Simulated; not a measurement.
A calculation on chalcopyrite AgGaS₂ returned lattice constant a 5.774 Å, lattice parameter c 10.622 Å, cohesive energy 3.34 eV/atom.

**Question.** Which level of theory produced these numbers?
A. r²SCAN
B. PBEsol
C. HSE06
D. PBE

**Answer.** D, PBE

The others give: PBEsol 5.652 Å, 10.497 Å, 3.75 eV/atom; r²SCAN 5.757 Å, 10.389 Å, 3.54 eV/atom; HSE06 5.771 Å, 10.461 Å, 3.33 eV/atom.

Unless a cell is named, each level is at its own relaxed cell (HSE06 21.77, PBE 22.14, PBEsol 20.96, r²SCAN 21.52 Å³/atom).

The program's density-functional and Hartree–Fock values are scalar-relativistic unless marked +SOC, with PAW data made under PBE.
